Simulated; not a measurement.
# ZrH: from a trial structure to a relaxed crystal

Computed with an electronic-structure code, DFT PBE, scalar-relativistic, plane waves, PAW. Cutoff 420 eV, Γ-centred k mesh, Gaussian smearing, no spin polarisation in the final step.

The start puts ZrH on the hexagonal BN structure type (P6_3/mmc, No. 194), with Zr in place of B, H in place of N, at a guessed volume.

```
CELL_PARAMETERS angstrom
3.00750 0.00000 0.00000
-1.50375 2.60457 0.00000
0.00000 0.00000 8.00064
ATOMIC_POSITIONS crystal
Zr 0.33333 0.66667 0.25000
Zr 0.66667 0.33333 0.75000
H 0.33333 0.66667 0.75000
H 0.66667 0.33333 0.25000
```

Cell and atoms relax at zero pressure; the relaxation can't lower the symmetry of the start. After a coarse first stage the cell is made exact in the group found at 0.06 Å.

Energies over the elements count from the elements' standard structures at the same level (H₂ as a molecule), with no empirical corrections.

Q: What does it relax into?

A: It keeps P6_3/mmc (No. 194), but not the shape of the type it started on. Conventional cell: a = 3.683 Å, c = 4.409 Å. Zr has 5 H at 2.13–2.20 Å; H is coordinated by 5 Zr at 2.13–2.20 Å.

```cif
data_structure
_symmetry_space_group_name_H-M 'P6_3/mmc'
_symmetry_Int_Tables_number 194
_cell_length_a 3.6831
_cell_length_b 3.6831
_cell_length_c 4.4088
_cell_angle_alpha 90.000
_cell_angle_beta 90.000
_cell_angle_gamma 120.000
_cell_volume 51.79
loop_
_atom_site_label
_atom_site_type_symbol
_atom_site_symmetry_multiplicity
_atom_site_Wyckoff_symbol
_atom_site_fract_x
_atom_site_fract_y
_atom_site_fract_z
_atom_site_occupancy
Zr1 Zr 2 c 0.33333 0.66667 0.25000 1
H1 H 2 d 0.33333 0.66667 0.75000 1
```

Q: What are its volume, energy, density and gap?

A: The volume per atom is 12.95 Å³. The density is 5.91 g/cm³ and the energy over the elements is -0.23 eV/atom. The gap on the 12×12×10 mesh is 0 eV (a metal).

The final run used a 12×12×10 mesh on its 4-atom cell and 0.10 eV smearing. For metals, differences of a few meV/atom aren't resolved. Symmetry constrained the relaxation, so the result can be a saddle point. The steps took of the order of 70 core-seconds in all.

Cost: 4 runs of about 1.1 core-minutes in all, on Arm Neoverse V1 (shared hosts).